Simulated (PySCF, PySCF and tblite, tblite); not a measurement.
# 1,3‐propanediol (C₃H₈O₂): conformers and averaged spectra, part 3 of 4

PySCF and tblite. Atoms count from 0.

## Step 14: Shieldings, conformer 5: PBE0/pcSseg-1

What the job is given:

```
{"job": {"xc": "PBE0", "basis": "pcSseg-1", "kind": "nmr", "pop": false}, "charge": 0, "multiplicity": 1}
O     -1.968113     0.672650     0.463642
C     -1.367846    -0.380491    -0.251033
C      0.075409    -0.087724    -0.670349
C      1.030738    -0.008545     0.523888
O      2.379134     0.081846     0.133104
H     -1.500870     0.793386     1.296966
H     -1.400223    -1.311400     0.333134
H     -1.986985    -0.510705    -1.141816
H      0.414176    -0.883175    -1.336132
H      0.099164     0.856718    -1.220598
H      0.964983    -0.922860     1.120372
H      0.768039     0.847399     1.165275
H      2.488004     0.853387    -0.434181
```

The program printed:

```text
coarse grid: 10392 points
cycle   1  E = -269.0557611993  dE =  5.148e-01  |g| = 8.198e-01  |ddm| = 2.925e+00
cycle   2  E = -268.9508723852  dE =  1.049e-01  |g| = 1.138e+00  |ddm| = 1.483e+00
cycle   3  E = -269.1764284349  dE = -2.256e-01  |g| = 8.102e-02  |ddm| = 9.464e-01
cycle   4  E = -269.1775913947  dE = -1.163e-03  |g| = 3.392e-02  |ddm| = 7.912e-02
cycle   5  E = -269.1778671089  dE = -2.757e-04  |g| = 5.070e-03  |ddm| = 3.020e-02
cycle   6  E = -269.1778723601  dE = -5.251e-06  |g| = 7.869e-04  |ddm| = 4.278e-03
final grid: 99016 points
cycle   7  E = -269.2285338858  dE = -2.647e-05  |g| = 1.124e-02  |ddm| = 2.017e-02
cycle   8  E = -269.2285095764  dE =  2.431e-05  |g| = 1.609e-02  |ddm| = 1.725e-02
cycle   9  E = -269.2285581020  dE = -4.853e-05  |g| = 8.713e-04  |ddm| = 1.058e-02
cycle  10  E = -269.2285582546  dE = -1.526e-07  |g| = 1.707e-04  |ddm| = 7.822e-04
cycle  11  E = -269.2285582610  dE = -6.407e-09  |g| = 2.574e-05  |ddm| = 1.520e-04
cycle  12  E = -269.2285582612  dE = -1.415e-10  |g| = 6.492e-06  |ddm| = 3.208e-05
converged SCF energy = -269.2285582612

GIAO shielding tensors (ppm)
atom      isotropic    diamagn.    paramagn.     s11        s22        s33       span
  0 O      295.976     388.916     -92.940    278.386    293.322    316.220     37.834
  1 C      121.136     243.687    -122.551     92.745    112.719    157.945     65.200
  2 C      144.406     250.089    -105.683    127.652    140.952    164.614     36.962
  3 C      120.654     245.156    -124.502     89.561    109.782    162.618     73.057
  4 O      299.306     386.283     -86.977    254.039    294.266    349.613     95.574
  5 H       31.499      32.796      -1.298     22.196     30.526     41.774     19.578
  6 H       27.784      29.927      -2.143     23.089     27.940     32.323      9.235
  7 H       27.701      28.656      -0.954     22.883     27.737     32.483      9.600
  8 H       30.131      31.406      -1.274     26.758     29.005     34.631      7.872
  9 H       29.912      31.828      -1.917     27.100     29.239     33.396      6.297
 10 H       28.071      30.131      -2.059     23.671     28.906     31.637      7.966
 11 H       27.530      31.229      -3.700     22.082     28.928     31.578      9.496
 12 H       31.821      31.631       0.190     23.067     29.494     42.903     19.836
```

Run time: 7.2 s. Hardware: 1 thread of Intel Xeon Platinum 8375C at 2.90GHz, shared host; peak memory 0.61 GiB.

In short: HOMO -7.69 eV, LUMO 1.17 eV; dipole 0.25 D.

## Step 15: Single-point energy, conformer 5: B3LYP/def2-TZVP

Changed since step 14:

```diff
@@ -1,2 +1,2 @@
-{"job": {"xc": "PBE0", "basis": "pcSseg-1", "kind": "nmr", "pop": false}, "charge": 0, "multiplicity": 1}
+{"job": {"xc": "B3LYP", "basis": "def2-TZVP", "kind": "sp"}, "charge": 0, "multiplicity": 1}
 O     -1.968113     0.672650     0.463642
```

The program printed:

```text
coarse grid: 10392 points
cycle   1  E = -269.5276708718  dE =  5.062e-01  |g| = 9.345e-01  |ddm| = 2.454e+00
cycle   2  E = -269.2785187681  dE =  2.492e-01  |g| = 1.509e+00  |ddm| = 2.739e+00
cycle   3  E = -269.6825916277  dE = -4.041e-01  |g| = 1.093e-01  |ddm| = 2.030e+00
cycle   4  E = -269.6845097016  dE = -1.918e-03  |g| = 5.288e-02  |ddm| = 1.087e-01
cycle   5  E = -269.6851737020  dE = -6.640e-04  |g| = 7.843e-03  |ddm| = 4.585e-02
cycle   6  E = -269.6851860779  dE = -1.238e-05  |g| = 1.139e-03  |ddm| = 1.004e-02
cycle   7  E = -269.6851862940  dE = -2.161e-07  |g| = 6.090e-04  |ddm| = 1.930e-03
final grid: 99016 points
cycle   8  E = -269.6807369053  dE = -7.319e-05  |g| = 6.080e-03  |ddm| = 5.007e-02
cycle   9  E = -269.6807317595  dE =  5.146e-06  |g| = 7.693e-03  |ddm| = 1.018e-02
cycle  10  E = -269.6807452133  dE = -1.345e-05  |g| = 9.648e-04  |ddm| = 5.602e-03
cycle  11  E = -269.6807453479  dE = -1.347e-07  |g| = 3.919e-04  |ddm| = 1.074e-03
cycle  12  E = -269.6807453748  dE = -2.694e-08  |g| = 4.490e-05  |ddm| = 3.819e-04
cycle  13  E = -269.6807453752  dE = -4.020e-10  |g| = 1.044e-05  |ddm| = 6.651e-05
converged SCF energy = -269.6807453752
```

Wall time 7 s (1 thread of Intel Xeon Platinum 8375C at 2.90GHz, shared host); peak memory 0.75 GiB.

This run: HOMO -7.52 eV, LUMO 0.55 eV; dipole 0.30 D.

## Step 16: Shieldings, conformer 6: PBE0/pcSseg-1

What the job is given:

```
{"job": {"xc": "PBE0", "basis": "pcSseg-1", "kind": "nmr", "pop": false}, "charge": 0, "multiplicity": 1}
O      2.459121     0.145838     0.103734
C      1.212924    -0.479751     0.287099
C      0.044754     0.384851    -0.188474
C     -1.303351    -0.284416     0.081755
O     -2.387986     0.467439    -0.404382
H      2.575501     0.338406    -0.833528
H      1.187812    -1.451473    -0.227501
H      1.134325    -0.659752     1.361946
H      0.087112     1.349142     0.325907
H      0.137441     0.571227    -1.262227
H     -1.414213    -0.471883     1.159828
H     -1.358256    -1.243289    -0.439252
H     -2.379571     1.334148     0.017368
```

The program printed:

```text
coarse grid: 10392 points
cycle   1  E = -269.0566439847  dE =  5.142e-01  |g| = 8.159e-01  |ddm| = 2.932e+00
cycle   2  E = -268.9584256348  dE =  9.822e-02  |g| = 1.121e+00  |ddm| = 1.481e+00
cycle   3  E = -269.1757786541  dE = -2.174e-01  |g| = 8.323e-02  |ddm| = 9.435e-01
cycle   4  E = -269.1770366806  dE = -1.258e-03  |g| = 3.343e-02  |ddm| = 8.158e-02
cycle   5  E = -269.1773051126  dE = -2.684e-04  |g| = 4.881e-03  |ddm| = 3.035e-02
cycle   6  E = -269.1773100724  dE = -4.960e-06  |g| = 8.190e-04  |ddm| = 4.452e-03
final grid: 99016 points
cycle   7  E = -269.2286591621  dE = -2.888e-05  |g| = 1.100e-02  |ddm| = 2.134e-02
cycle   8  E = -269.2286357310  dE =  2.343e-05  |g| = 1.573e-02  |ddm| = 1.779e-02
cycle   9  E = -269.2286828202  dE = -4.709e-05  |g| = 8.909e-04  |ddm| = 1.083e-02
cycle  10  E = -269.2286829774  dE = -1.572e-07  |g| = 1.803e-04  |ddm| = 8.081e-04
cycle  11  E = -269.2286829846  dE = -7.111e-09  |g| = 2.488e-05  |ddm| = 1.641e-04
cycle  12  E = -269.2286829847  dE = -1.352e-10  |g| = 7.493e-06  |ddm| = 3.030e-05
converged SCF energy = -269.2286829847

GIAO shielding tensors (ppm)
atom      isotropic    diamagn.    paramagn.     s11        s22        s33       span
  0 O      296.300     386.419     -90.119    257.139    293.761    338.001     80.862
  1 C      122.540     244.569    -122.029     92.321    112.419    162.879     70.558
  2 C      141.598     250.303    -108.705    111.031    143.876    169.886     58.855
  3 C      122.544     244.575    -122.031     92.340    112.397    162.895     70.555
  4 O      296.290     386.418     -90.128    257.072    293.779    338.020     80.949
  5 H       31.716      31.602       0.114     23.189     29.379     42.581     19.391
  6 H       27.889      30.306      -2.417     22.817     28.888     31.960      9.143
  7 H       28.088      29.708      -1.620     23.622     29.018     31.623      8.001
  8 H       29.961      32.232      -2.271     27.323     29.737     32.825      5.502
  9 H       29.961      32.231      -2.269     27.323     29.736     32.825      5.502
 10 H       27.889      30.307      -2.418     22.818     28.887     31.962      9.143
 11 H       28.088      29.706      -1.617     23.625     29.017     31.623      7.998
 12 H       31.716      31.603       0.113     23.190     29.380     42.578     19.388
```

Wall time 7 s (1 thread of Intel Xeon Platinum 8375C at 2.90GHz, shared host); peak memory 0.6 GiB.

In short: HOMO -7.59 eV, LUMO 1.32 eV; dipole 0.34 D.

## Step 17: Single-point energy, conformer 6: B3LYP/def2-TZVP

Changed since step 16:

```diff
@@ -1,2 +1,2 @@
-{"job": {"xc": "PBE0", "basis": "pcSseg-1", "kind": "nmr", "pop": false}, "charge": 0, "multiplicity": 1}
+{"job": {"xc": "B3LYP", "basis": "def2-TZVP", "kind": "sp"}, "charge": 0, "multiplicity": 1}
 O      2.459121     0.145838     0.103734
```

The program printed:

```text
coarse grid: 10392 points
cycle   1  E = -269.5289299416  dE =  5.051e-01  |g| = 9.298e-01  |ddm| = 2.456e+00
cycle   2  E = -269.2916671478  dE =  2.373e-01  |g| = 1.488e+00  |ddm| = 2.641e+00
cycle   3  E = -269.6819624635  dE = -3.903e-01  |g| = 1.118e-01  |ddm| = 1.960e+00
cycle   4  E = -269.6840301014  dE = -2.068e-03  |g| = 5.206e-02  |ddm| = 1.090e-01
cycle   5  E = -269.6846783833  dE = -6.483e-04  |g| = 7.500e-03  |ddm| = 4.154e-02
cycle   6  E = -269.6846899576  dE = -1.157e-05  |g| = 9.577e-04  |ddm| = 9.161e-03
cycle   7  E = -269.6846901682  dE = -2.106e-07  |g| = 3.625e-04  |ddm| = 1.489e-03
final grid: 99016 points
cycle   8  E = -269.6812265195  dE = -7.646e-05  |g| = 6.206e-03  |ddm| = 4.795e-02
cycle   9  E = -269.6812215981  dE =  4.921e-06  |g| = 7.685e-03  |ddm| = 1.034e-02
cycle  10  E = -269.6812352986  dE = -1.370e-05  |g| = 9.736e-04  |ddm| = 5.361e-03
cycle  11  E = -269.6812354340  dE = -1.354e-07  |g| = 4.079e-04  |ddm| = 1.047e-03
cycle  12  E = -269.6812354627  dE = -2.866e-08  |g| = 3.378e-05  |ddm| = 3.695e-04
cycle  13  E = -269.6812354628  dE = -1.962e-10  |g| = 9.934e-06  |ddm| = 3.288e-05
converged SCF energy = -269.6812354628
```

It took 6.8 s on 1 thread of Intel Xeon Platinum 8375C at 2.90GHz, shared host; peak memory 0.74 GiB.

In short: HOMO -7.43 eV, LUMO 0.55 eV; dipole 0.40 D.

## Step 18: Shieldings, conformer 7: PBE0/pcSseg-1

What the job is given:

```
{"job": {"xc": "PBE0", "basis": "pcSseg-1", "kind": "nmr", "pop": false}, "charge": 0, "multiplicity": 1}
O     -2.132972     0.740869     0.772525
C     -1.050880     0.335152    -0.039560
C     -0.008323    -0.335932     0.849481
C      1.249272    -0.704528     0.063917
O      1.887717     0.412234    -0.507447
H     -2.797491     1.165218     0.220977
H     -1.388664    -0.372638    -0.809988
H     -0.598454     1.200637    -0.543717
H      0.244924     0.351347     1.660399
H     -0.437900    -1.233709     1.293833
H      0.994450    -1.353419    -0.777430
H      1.943479    -1.246240     0.722851
H      2.090454     1.041497     0.194482
```

The program printed:

```text
coarse grid: 10392 points
cycle   1  E = -269.0575705304  dE =  5.127e-01  |g| = 8.186e-01  |ddm| = 2.923e+00
cycle   2  E = -268.9561172860  dE =  1.015e-01  |g| = 1.128e+00  |ddm| = 1.458e+00
cycle   3  E = -269.1779846614  dE = -2.219e-01  |g| = 7.131e-02  |ddm| = 9.198e-01
cycle   4  E = -269.1788225410  dE = -8.379e-04  |g| = 3.210e-02  |ddm| = 6.905e-02
cycle   5  E = -269.1790663866  dE = -2.438e-04  |g| = 5.167e-03  |ddm| = 2.805e-02
cycle   6  E = -269.1790718189  dE = -5.432e-06  |g| = 1.192e-03  |ddm| = 4.414e-03
final grid: 99016 points
cycle   7  E = -269.2298175099  dE = -2.636e-05  |g| = 1.080e-02  |ddm| = 1.916e-02
cycle   8  E = -269.2297969057  dE =  2.060e-05  |g| = 1.513e-02  |ddm| = 1.637e-02
cycle   9  E = -269.2298402475  dE = -4.334e-05  |g| = 8.475e-04  |ddm| = 9.673e-03
cycle  10  E = -269.2298403900  dE = -1.425e-07  |g| = 1.804e-04  |ddm| = 7.756e-04
cycle  11  E = -269.2298403970  dE = -6.940e-09  |g| = 2.789e-05  |ddm| = 1.555e-04
cycle  12  E = -269.2298403971  dE = -1.459e-10  |g| = 1.176e-05  |ddm| = 3.121e-05
converged SCF energy = -269.2298403971

GIAO shielding tensors (ppm)
atom      isotropic    diamagn.    paramagn.     s11        s22        s33       span
  0 O      307.252     384.466     -77.215    262.614    276.765    382.375    119.761
  1 C      120.556     244.819    -124.263     92.321    104.616    164.731     72.410
  2 C      146.286     248.183    -101.897    133.383    140.801    164.674     31.291
  3 C      122.507     242.309    -119.802     93.429    112.589    161.503     68.073
  4 O      296.727     389.189     -92.462    239.747    283.451    366.984    127.237
  5 H       31.240      30.126       1.114     21.434     27.686     44.600     23.166
  6 H       27.778      30.636      -2.858     23.085     28.597     31.653      8.569
  7 H       27.231      30.817      -3.586     22.071     28.186     31.438      9.367
  8 H       30.030      31.131      -1.102     26.991     29.391     33.707      6.715
  9 H       29.886      30.448      -0.562     26.376     28.460     34.823      8.447
 10 H       28.113      29.185      -1.072     23.947     27.880     32.513      8.567
 11 H       27.496      28.461      -0.966     22.170     27.430     32.887     10.717
 12 H       32.128      32.053       0.075     23.931     29.465     42.989     19.058
```

It took 7 s on 1 thread of Intel Xeon Platinum 8375C at 2.90GHz, shared host; peak memory 0.61 GiB.

Key values: HOMO -7.59 eV, LUMO 1.35 eV; dipole 0.32 D.

## Step 19: Single-point energy, conformer 7: B3LYP/def2-TZVP

Changed since step 18:

```diff
@@ -1,2 +1,2 @@
-{"job": {"xc": "PBE0", "basis": "pcSseg-1", "kind": "nmr", "pop": false}, "charge": 0, "multiplicity": 1}
+{"job": {"xc": "B3LYP", "basis": "def2-TZVP", "kind": "sp"}, "charge": 0, "multiplicity": 1}
 O     -2.132972     0.740869     0.772525
```

The program printed:

```text
coarse grid: 10392 points
cycle   1  E = -269.5287382768  dE =  5.045e-01  |g| = 9.339e-01  |ddm| = 2.445e+00
cycle   2  E = -269.2814287899  dE =  2.473e-01  |g| = 1.504e+00  |ddm| = 3.361e+00
cycle   3  E = -269.6838737570  dE = -4.024e-01  |g| = 9.671e-02  |ddm| = 2.562e+00
cycle   4  E = -269.6852513798  dE = -1.378e-03  |g| = 5.043e-02  |ddm| = 9.803e-02
cycle   5  E = -269.6858516307  dE = -6.003e-04  |g| = 7.851e-03  |ddm| = 4.143e-02
cycle   6  E = -269.6858644242  dE = -1.279e-05  |g| = 1.273e-03  |ddm| = 9.504e-03
cycle   7  E = -269.6858646867  dE = -2.625e-07  |g| = 6.991e-04  |ddm| = 2.263e-03
final grid: 99016 points
cycle   8  E = -269.6819376676  dE = -6.693e-05  |g| = 6.159e-03  |ddm| = 4.766e-02
cycle   9  E = -269.6819324474  dE =  5.220e-06  |g| = 7.767e-03  |ddm| = 1.057e-02
cycle  10  E = -269.6819463477  dE = -1.390e-05  |g| = 8.240e-04  |ddm| = 5.959e-03
cycle  11  E = -269.6819464365  dE = -8.883e-08  |g| = 4.022e-04  |ddm| = 1.299e-03
cycle  12  E = -269.6819464643  dE = -2.782e-08  |g| = 4.914e-05  |ddm| = 4.724e-04
cycle  13  E = -269.6819464648  dE = -4.422e-10  |g| = 1.125e-05  |ddm| = 5.541e-05
converged SCF energy = -269.6819464648
```

Run time: 7 s. Hardware: 1 thread of Intel Xeon Platinum 8375C at 2.90GHz, shared host; peak memory 0.74 GiB.

This run: HOMO -7.44 eV, LUMO 0.66 eV; dipole 0.37 D.

## Step 20: Shieldings, conformer 8: PBE0/pcSseg-1

What the job is given:

```
{"job": {"xc": "PBE0", "basis": "pcSseg-1", "kind": "nmr", "pop": false}, "charge": 0, "multiplicity": 1}
O     -1.781396     1.059556     0.034848
C     -1.197716    -0.166046     0.401042
C      0.012049    -0.528908    -0.464900
C      1.191373     0.408827    -0.191319
O      1.750503     0.221727     1.085098
H     -2.051918     1.012937    -0.889189
H     -0.879248    -0.038832     1.438038
H     -1.942373    -0.975219     0.355905
H      0.306433    -1.560179    -0.253572
H     -0.259572    -0.462769    -1.521598
H      0.845995     1.444890    -0.209270
H      1.958290     0.277573    -0.969710
H      2.043192    -0.693071     1.166898
```

The program printed:

```text
coarse grid: 10392 points
cycle   1  E = -269.0548723419  dE =  5.186e-01  |g| = 8.241e-01  |ddm| = 2.919e+00
cycle   2  E = -268.9409843460  dE =  1.139e-01  |g| = 1.159e+00  |ddm| = 1.492e+00
cycle   3  E = -269.1780585345  dE = -2.371e-01  |g| = 7.684e-02  |ddm| = 9.655e-01
cycle   4  E = -269.1790448986  dE = -9.864e-04  |g| = 3.396e-02  |ddm| = 7.275e-02
cycle   5  E = -269.1793181530  dE = -2.733e-04  |g| = 5.567e-03  |ddm| = 2.939e-02
cycle   6  E = -269.1793247788  dE = -6.626e-06  |g| = 2.985e-04  |ddm| = 4.402e-03
final grid: 99016 points
cycle   7  E = -269.2298665713  dE = -3.027e-05  |g| = 1.065e-02  |ddm| = 2.117e-02
cycle   8  E = -269.2298462539  dE =  2.032e-05  |g| = 1.496e-02  |ddm| = 1.600e-02
cycle   9  E = -269.2298888957  dE = -4.264e-05  |g| = 9.172e-04  |ddm| = 9.373e-03
cycle  10  E = -269.2298890639  dE = -1.682e-07  |g| = 1.765e-04  |ddm| = 8.405e-04
cycle  11  E = -269.2298890705  dE = -6.572e-09  |g| = 2.296e-05  |ddm| = 1.523e-04
cycle  12  E = -269.2298890706  dE = -9.902e-11  |g| = 5.919e-06  |ddm| = 2.580e-05
converged SCF energy = -269.2298890706

GIAO shielding tensors (ppm)
atom      isotropic    diamagn.    paramagn.     s11        s22        s33       span
  0 O      297.979     387.892     -89.913    238.236    288.914    366.787    128.551
  1 C      125.045     242.999    -117.954     96.362    113.317    165.457     69.096
  2 C      141.271     249.775    -108.504    129.293    139.904    154.617     25.324
  3 C      125.039     242.996    -117.957     96.373    113.306    165.438     69.066
  4 O      297.938     387.900     -89.962    238.125    288.901    366.788    128.663
  5 H       32.238      31.918       0.320     23.782     29.298     43.634     19.852
  6 H       27.477      29.150      -1.673     23.351     27.802     31.278      7.927
  7 H       27.709      29.277      -1.569     22.161     27.779     33.186     11.025
  8 H       30.441      32.071      -1.630     26.988     29.014     35.321      8.333
  9 H       30.440      32.068      -1.628     26.988     29.013     35.320      8.332
 10 H       27.477      29.147      -1.670     23.353     27.800     31.279      7.926
 11 H       27.708      29.277      -1.569     22.161     27.778     33.185     11.024
 12 H       32.239      31.923       0.316     23.785     29.299     43.632     19.847
```

Run time: 7.1 s. Hardware: 1 thread of Intel Xeon Platinum 8375C at 2.90GHz, shared host; peak memory 0.61 GiB.

In short: HOMO -7.58 eV, LUMO 1.15 eV; dipole 3.24 D.

## Step 21: Single-point energy, conformer 8: B3LYP/def2-TZVP

Changed since step 20:

```diff
@@ -1,2 +1,2 @@
-{"job": {"xc": "PBE0", "basis": "pcSseg-1", "kind": "nmr", "pop": false}, "charge": 0, "multiplicity": 1}
+{"job": {"xc": "B3LYP", "basis": "def2-TZVP", "kind": "sp"}, "charge": 0, "multiplicity": 1}
 O     -1.781396     1.059556     0.034848
```

The program printed:

```text
coarse grid: 10392 points
cycle   1  E = -269.5254054767  dE =  5.110e-01  |g| = 9.393e-01  |ddm| = 2.449e+00
cycle   2  E = -269.2536282868  dE =  2.718e-01  |g| = 1.545e+00  |ddm| = 2.859e+00
cycle   3  E = -269.6833734832  dE = -4.297e-01  |g| = 1.041e-01  |ddm| = 2.167e+00
cycle   4  E = -269.6850381768  dE = -1.665e-03  |g| = 5.319e-02  |ddm| = 9.990e-02
cycle   5  E = -269.6856975687  dE = -6.594e-04  |g| = 9.014e-03  |ddm| = 4.535e-02
cycle   6  E = -269.6857149496  dE = -1.738e-05  |g| = 7.688e-04  |ddm| = 1.091e-02
cycle   7  E = -269.6857150348  dE = -8.523e-08  |g| = 4.348e-04  |ddm| = 1.113e-03
final grid: 99016 points
cycle   8  E = -269.6812316543  dE = -7.626e-05  |g| = 5.521e-03  |ddm| = 5.075e-02
cycle   9  E = -269.6812277540  dE =  3.900e-06  |g| = 6.771e-03  |ddm| = 1.009e-02
cycle  10  E = -269.6812387728  dE = -1.102e-05  |g| = 6.447e-04  |ddm| = 5.480e-03
cycle  11  E = -269.6812388190  dE = -4.619e-08  |g| = 4.057e-04  |ddm| = 7.263e-04
cycle  12  E = -269.6812388460  dE = -2.699e-08  |g| = 5.754e-05  |ddm| = 3.636e-04
cycle  13  E = -269.6812388467  dE = -6.304e-10  |g| = 8.855e-06  |ddm| = 6.722e-05
converged SCF energy = -269.6812388467
```

It took 7.1 s on 1 thread of Intel Xeon Platinum 8375C at 2.90GHz, shared host; peak memory 0.74 GiB.

Key values: HOMO -7.41 eV, LUMO 0.46 eV; dipole 3.15 D.

## Step 22: Shieldings, conformer 9: PBE0/pcSseg-1

What the job is given:

```
{"job": {"xc": "PBE0", "basis": "pcSseg-1", "kind": "nmr", "pop": false}, "charge": 0, "multiplicity": 1}
O      2.381853    -0.455176    -0.471824
C      0.986007    -0.417898    -0.651794
C      0.237452    -0.013184     0.620200
C     -1.269819     0.014614     0.393812
O     -1.569049     1.043342    -0.526357
H      2.681551     0.424170    -0.215786
H      0.714424     0.271113    -1.461974
H      0.703841    -1.431833    -0.945947
H      0.470600    -0.715506     1.421763
H      0.559321     0.985173     0.925774
H     -1.780424     0.198847     1.350325
H     -1.603124    -0.958070     0.004505
H     -2.517022     1.054894    -0.690715
```

The program printed:

```text
coarse grid: 10392 points
cycle   1  E = -269.0569782889  dE =  5.122e-01  |g| = 8.191e-01  |ddm| = 2.928e+00
cycle   2  E = -268.9553758037  dE =  1.016e-01  |g| = 1.129e+00  |ddm| = 1.475e+00
cycle   3  E = -269.1778578768  dE = -2.225e-01  |g| = 7.141e-02  |ddm| = 9.417e-01
cycle   4  E = -269.1786914982  dE = -8.336e-04  |g| = 3.259e-02  |ddm| = 6.976e-02
cycle   5  E = -269.1789426153  dE = -2.511e-04  |g| = 4.867e-03  |ddm| = 2.861e-02
cycle   6  E = -269.1789476120  dE = -4.997e-06  |g| = 8.057e-04  |ddm| = 4.009e-03
final grid: 99016 points
cycle   7  E = -269.2296023702  dE = -2.705e-05  |g| = 1.099e-02  |ddm| = 1.949e-02
cycle   8  E = -269.2295810630  dE =  2.131e-05  |g| = 1.536e-02  |ddm| = 1.693e-02
cycle   9  E = -269.2296261754  dE = -4.511e-05  |g| = 8.955e-04  |ddm| = 1.013e-02
cycle  10  E = -269.2296263338  dE = -1.584e-07  |g| = 1.730e-04  |ddm| = 8.138e-04
cycle  11  E = -269.2296263401  dE = -6.210e-09  |g| = 2.632e-05  |ddm| = 1.486e-04
cycle  12  E = -269.2296263402  dE = -1.288e-10  |g| = 1.037e-05  |ddm| = 2.957e-05
converged SCF energy = -269.2296263402

GIAO shielding tensors (ppm)
atom      isotropic    diamagn.    paramagn.     s11        s22        s33       span
  0 O      298.610     386.015     -87.405    251.711    291.321    352.798    101.087
  1 C      120.319     244.171    -123.852     87.162    109.539    164.258     77.096
  2 C      146.322     248.167    -101.844    131.738    142.897    164.333     32.595
  3 C      122.287     243.327    -121.040     99.493    107.078    160.289     60.796
  4 O      305.206     388.134     -82.928    257.311    280.435    377.871    120.560
  5 H       31.913      31.325       0.588     23.080     29.666     42.992     19.912
  6 H       27.202      29.960      -2.758     21.507     28.718     31.380      9.873
  7 H       28.092      29.470      -1.378     23.581     29.017     31.680      8.098
  8 H       29.998      30.582      -0.584     26.631     28.641     34.723      8.092
  9 H       30.011      31.250      -1.238     27.082     29.373     33.579      6.496
 10 H       27.531      29.036      -1.505     22.471     27.383     32.739     10.269
 11 H       27.858      30.093      -2.235     23.654     27.594     32.328      8.674
 12 H       31.318      30.617       0.700     21.658     27.484     44.812     23.155
```

It took 7.1 s on 1 thread of Intel Xeon Platinum 8375C at 2.90GHz, shared host; peak memory 0.61 GiB.

In short: HOMO -7.41 eV, LUMO 1.28 eV; dipole 2.43 D.

(Part 3 of 4 ends here.)
